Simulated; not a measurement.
Born–Oppenheimer molecular dynamics of BFH3N (6 atoms, charge 0, multiplicity 1). It starts from a relaxed structure.

These are results of an electronic-structure code, RKS BHLYP/6-31G, not measurements.

| Item | Value |
| --- | --- |
| ensemble | NVT, Langevin thermostat |
| time step | 0.5 fs |
| steps asked | 250 |
| set temperature | 3000 K |
| friction | 0.005 /fs |
| seed | 580211 |

First frame:

```xyz
6
Properties=species:S:1:pos:R:3
B 0.029 0.008 0.088
N 0.006 0.001 1.475
H -0.843 -0.105 1.996
H 0.833 0.100 2.026
H 1.020 0.131 -0.539
F -1.158 -0.135 -0.592
```

Question: What does the run give?

Answer: All steps were run.

```
steps done                                               : 250
time covered                                             : 125 fs
mean temperature over the second half                    : 2331 K
spread of the potential energy over the second half      : 51.0 meV per atom
mean potential energy of the second half above the start : 176.0 meV per atom
```

The mean temperature of the second half is 22 % below the set value. A run of 0.12 ps of so small a system gives no equilibrium averages. Limits of this set-up: no polarisation functions.

Question: What happens to the structure?

Answer: The same pairs are bonded in the first frame and the last. Pairs count as bonded within 1.25 times the sum of covalent radii (0.12 Å more for H–H). This is one draw of velocities; another would differ in detail.

Question: How do temperature and energy run in time?

Answer: 
| time (fs) | T (K) | potential energy less start (eV) |
| --- | --- | --- |
| 0 | 2500 | 0.000 |
| 10 | 696 | 1.280 |
| 20 | 2238 | 0.864 |
| 30 | 1658 | 0.994 |
| 40 | 2697 | 0.681 |
| 50 | 2068 | 1.307 |
| 60 | 2941 | 0.640 |
| 70 | 3183 | 0.781 |
| 80 | 2749 | 1.021 |
| 90 | 2855 | 0.682 |
| 100 | 2412 | 1.089 |
| 110 | 2303 | 0.741 |
| 120 | 1587 | 1.222 |

The run took 3.4 min on 1 thread of Arm Neoverse V1, with other jobs on the host, peak memory 0.077 GiB.
